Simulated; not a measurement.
fcc Ir was calculated with HSE06 (plane waves, PAW).

An unreconstructed slab of the (100) face, with its geometry taken from r²SCAN and not relaxed further under HSE06 (forces of up to 0.30 eV/Å remain), has 6 atoms, two equal faces of 7.393 Å² each and an energy of -71618.5409 eV. A bulk cell of 2 atoms with the same orientation and in-plane k mesh has -23873.8740 eV. Energies are extrapolated to zero smearing.

Settings: plane-wave cutoff 500 eV, 10×10×1 k mesh (along the axes of the cell as run), Fermi–Dirac smearing 0.1 eV, scalar-relativistic PAW data made under PBE.

Worked out: γ = (E_slab − N E_bulk per atom)/2A = [-71618.5409 − 6 × (-23873.8740/2)]/(2 × 7.393) = 0.2084 eV/Å². With 16.022 J/m² per eV/Å² this is 3.34 J/m², or 1.54 eV per surface cell and face.

Note: exact exchange on metals is sensitive to the k mesh and can open a false gap; the run warned that the count of filled bands differs between k points; the run warned that its SCF threshold was loose for the stress; the run warned that its exchange threshold was loose for the stress.

The program is a quantum-chemistry and plane-wave code.
